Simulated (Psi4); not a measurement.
# One shape, several levels: doublet [C2H2]−

Aim: a comparison of 3 runs (U-r2SCAN/def2-TZVPPD, UBLYP/def2-TZVPPD, UTPSS/def2-TZVPPD) of doublet [C2H2]−. 

Program for the calculation: Psi4 1.11.

## Step 1: The molecule

The species is [C2H2]− (4 atoms), meant as a doublet with charge -1. SMILES of the parent species: `C#C`. The coordinates come from a PBE0-D4/def2-TZVP relaxation. That shape belongs to the parent species and isn't relaxed for this state.

Bond lengths: C1–C2 1.197 Å, C1–H3 1.065 Å, C2–H4 1.065 Å. Angles: C1–C2–H4 180.0°, C2–C1–H3 180.0°.

## Step 2: A single-point energy at U-r2SCAN/def2-TZVPPD (run 1)

Input file job.py:

```python
import psi4

psi4.set_memory('1600 MB')
psi4.set_num_threads(1)
psi4.core.set_output_file('c2h2.out', False)

mol = psi4.geometry("""
-1 2
C      0.155500    -0.542100     0.200400
C     -0.155500     0.542100    -0.200400
H      0.432200    -1.506500     0.556900
H     -0.432200     1.506500    -0.556900
units angstrom
symmetry c1
no_reorient
no_com
""")

options = {'basis': 'def2-TZVPPD', 'reference': 'uks', 'puream': True, 'e_convergence': 1e-09, 'd_convergence': 1e-08, 'scf_type': 'pk', 'dft_radial_points': 99, 'dft_spherical_points': 590, 'maxiter': 100}
psi4.set_options(options)

E, wfn = psi4.energy("r2scan", return_wfn=True)
psi4.oeprop(wfn, "MAYER_INDICES", "LOWDIN_CHARGES", "WIBERG_LOWDIN_INDICES")
print('E =', round(E, 9))
```

Launch:

```console
$ python job.py
```

c2h2.out:

```text
[...]
  Running in c1 symmetry.
[...]
  Nuclear repulsion =   24.845404811350292
[...]
  Multiplicity = 2
[...]
  Nalpha       = 8
  Nbeta        = 7
[...]
    Number of basis functions: 108
[...]
   @UKS iter   1:   -76.65250179592817    5.54638e-02   8.95148e-03 DIIS/ADIIS
[...]
   @UKS iter  14:   -77.24885062125959   -4.93117e-12   6.96767e-10 DIIS
[...]
   @S^2 Observed:                7.502033670E-01
[...]
    Orbital Energies [Eh]
    ---------------------
    Alpha Occupied:
       1A     -9.882096     2A     -9.879665     3A     -0.561242
       4A     -0.377363     5A     -0.303549     6A     -0.111591
       7A     -0.111591     8A      0.105007
    Alpha Virtual:
       9A      0.120304    10A      0.151975    11A      0.151975
      12A      0.190264    13A      0.247429    14A      0.267062
      15A      0.267062    16A      0.307825    17A      0.307825
      18A      0.335957    19A      0.335958    20A      0.350007
      21A      0.357759    22A      0.403284    23A      0.433621
      24A      0.433621    25A      0.445217    26A      0.457881
[...]
  @UKS Final Energy:   -77.24885062125959
   => Energetics <=
    Nuclear Repulsion Energy =             24.8454048113502921
    One-Electron Energy =                -154.2943536889879965
    Two-Electron Energy =                  63.7416648981804883
    DFT Exchange-Correlation Energy =     -11.5415666418023939
    Empirical Dispersion Energy =           0.0000000000000000
    VV10 Nonlocal Energy =                  0.0000000000000000
    Total Energy =                        -77.2488506212595922
[...]
 Multipole Moments:
 ------------------------------------------------------------------------------------
     Multipole            Electronic (a.u.)      Nuclear  (a.u.)        Total (a.u.)
 ------------------------------------------------------------------------------------
 L = 1.  Multiply by 2.5417464519 to convert [e a0] to [Debye]
 Dipole X            :         -0.0000000            0.0000000           -0.0000000
 Dipole Y            :          0.0000000            0.0000000            0.0000000
 Dipole Z            :         -0.0000000            0.0000000           -0.0000000
 Magnitude           :                                                    0.0000000
[...]
```

Standard output:

```text
E = -77.248850621
```

It took 59 s on 1 thread of AMD EPYC 7R43 (Zen 3), shared host; peak memory 0.58 GiB.

## Step 3: Energy and gradient at UBLYP/def2-TZVPPD (run 2)

Input file input.in:

```
memory 1.6 GB

molecule m {
  -1 2
  C      0.155500    -0.542100     0.200400
  C     -0.155500     0.542100    -0.200400
  H      0.432200    -1.506500     0.556900
  H     -0.432200     1.506500    -0.556900
  units angstrom
  symmetry c1
  no_reorient
  no_com
}

set basis def2-TZVPPD
set reference uks
set puream true
set e_convergence 1e-09
set d_convergence 1e-08
set scf_type pk
set dft_radial_points 99
set dft_spherical_points 590
set maxiter 100

e_tot, wfn = gradient('blyp', return_wfn=True)
oeprop(wfn, 'DIPOLE', 'MAYER_INDICES', 'LOWDIN_CHARGES', title='BLYP')
```

Launch:

```console
$ psi4 -n 1 input.in input.out
```

input.out:

```text
[...]
  Running in c1 symmetry.
[...]
  Nuclear repulsion =   24.845404811350292
[...]
  Multiplicity = 2
[...]
  Nalpha       = 8
  Nbeta        = 7
[...]
    Number of basis functions: 108
[...]
   @UKS iter   1:   -76.53222223488817    2.32618e-01   1.00698e-02 ADIIS/DIIS
[...]
   @UKS iter  13:   -77.27628517229886   -2.99849e-12   5.16310e-10 DIIS
[...]
   @S^2 Observed:                7.500291640E-01
[...]
  @UKS Final Energy:   -77.27628517229886
   => Energetics <=
    Nuclear Repulsion Energy =             24.8454048113502921
    One-Electron Energy =                -154.3577465446718406
    Two-Electron Energy =                  63.8117517509583294
    DFT Exchange-Correlation Energy =     -11.5756951899356508
    Empirical Dispersion Energy =           0.0000000000000000
    VV10 Nonlocal Energy =                  0.0000000000000000
    Total Energy =                        -77.2762851722988557
[...]
  -Total Gradient:
     Atom            X                  Y                   Z
    ------   -----------------  -----------------  -----------------
       1       -0.006724627010     0.023431628361    -0.008661374080
       2        0.006724638856    -0.023431669653     0.008661389344
       3        0.000170364477    -0.000589661893     0.000217733332
       4       -0.000170376323     0.000589703186    -0.000217748596
[...]
 Multipole Moments:
 ------------------------------------------------------------------------------------
     Multipole            Electronic (a.u.)      Nuclear  (a.u.)        Total (a.u.)
 ------------------------------------------------------------------------------------
 L = 1.  Multiply by 2.5417464519 to convert [e a0] to [Debye]
 Dipole X            :         -0.0000004            0.0000000           -0.0000004
 Dipole Y            :          0.0000015            0.0000000            0.0000015
 Dipole Z            :         -0.0000006            0.0000000           -0.0000006
 Magnitude           :                                                    0.0000017
[...]
```

Run time: 26 s. Hardware: 1 thread of AMD EPYC 7R43 (Zen 3), shared host; peak memory 0.57 GiB.

## Step 4: A single-point energy at UTPSS/def2-TZVPPD (run 3)

Input file c2h2.in:

```
memory 1600 mb

molecule mol {
  -1 2
  C      0.155500    -0.542100     0.200400
  C     -0.155500     0.542100    -0.200400
  H      0.432200    -1.506500     0.556900
  H     -0.432200     1.506500    -0.556900
  symmetry c1
  no_reorient
  no_com
}

set {
  basis def2-TZVPPD
  reference uks
  puream true
  e_convergence 1e-09
  d_convergence 1e-08
  scf_type pk
  dft_radial_points 99
  dft_spherical_points 590
  maxiter 100
}

energy_value, wavefunction = energy("tpss", return_wfn=True)
print_variables()
```

Launch:

```console
$ psi4 -i c2h2.in -o c2h2.out -n 1
```

c2h2.out:

```text
[...]
  Running in c1 symmetry.
[...]
  Nuclear repulsion =   24.845404811350292
[...]
  Multiplicity = 2
[...]
  Nalpha       = 8
  Nbeta        = 7
[...]
    Number of basis functions: 108
[...]
   @UKS iter   1:   -76.66451671676549    1.22344e-01   9.37018e-03 ADIIS/DIIS
[...]
   @UKS iter  11:   -77.31751139549459   -6.45599e-11   9.29841e-09 DIIS
[...]
   @S^2 Observed:                7.500832361E-01
[...]
    Orbital Energies [Eh]
    ---------------------
    Alpha Occupied:
       1A     -9.831852     2A     -9.829616     3A     -0.538761
       4A     -0.366438     5A     -0.294665     6A     -0.104373
       7A     -0.104373     8A      0.104584
    Alpha Virtual:
       9A      0.118686    10A      0.152171    11A      0.152171
      12A      0.186833    13A      0.239013    14A      0.262232
      15A      0.262232    16A      0.299934    17A      0.299934
      18A      0.329241    19A      0.329241    20A      0.336257
      21A      0.340586    22A      0.389015    23A      0.422166
      24A      0.422169    25A      0.428346    26A      0.437943
[...]
  @UKS Final Energy:   -77.31751139549459
   => Energetics <=
    Nuclear Repulsion Energy =             24.8454048113502921
    One-Electron Energy =                -154.3178830368930221
    Two-Electron Energy =                  63.7759268644321651
    DFT Exchange-Correlation Energy =     -11.6209600343840460
    Empirical Dispersion Energy =           0.0000000000000000
    VV10 Nonlocal Energy =                  0.0000000000000000
    Total Energy =                        -77.3175113954945914
[...]
 Multipole Moments:
 ------------------------------------------------------------------------------------
     Multipole            Electronic (a.u.)      Nuclear  (a.u.)        Total (a.u.)
 ------------------------------------------------------------------------------------
 L = 1.  Multiply by 2.5417464519 to convert [e a0] to [Debye]
 Dipole X            :         -0.0000034            0.0000000           -0.0000034
 Dipole Y            :          0.0000119            0.0000000            0.0000119
 Dipole Z            :         -0.0000044            0.0000000           -0.0000044
 Magnitude           :                                                    0.0000132
[...]
```

Wall time 50 s (1 thread of AMD EPYC 7R43 (Zen 3), shared host); peak memory 0.58 GiB.

## Step 5: The series

```
run                 level      task               properties  energy (Eh)  HOMO energy (eV)  LUMO energy (eV)   ⟨S²⟩  wall time
  1  U-r2SCAN/def2-TZVPPD    energy  (mayer, lowdin, wiberg)   -77.248851              2.86              3.27  0.750       59 s
  2     UBLYP/def2-TZVPPD  gradient  (dipole, mayer, lowdin)   -77.276285              3.02              3.33  0.750       26 s
  3     UTPSS/def2-TZVPPD    energy                        –   -77.317511              2.85              3.23  0.750       50 s
```

## Step 6: What came out

| quantity | value |
| --- | --- |
| run 3: total energy | -77.31751 Eh |
| run 3: HOMO energy (highest over α and β) | 2.85 eV |
| run 3: LUMO energy (lowest over α and β) | 3.23 eV |
| run 3: ⟨S²⟩ | 0.750 |

Totals of different functionals can't be ranked against each other. In runs 1, 2, 3 the HOMO lies above zero, so the outermost electron may be held by the basis alone. All runs together took 2.3 min, the longest 59 s.
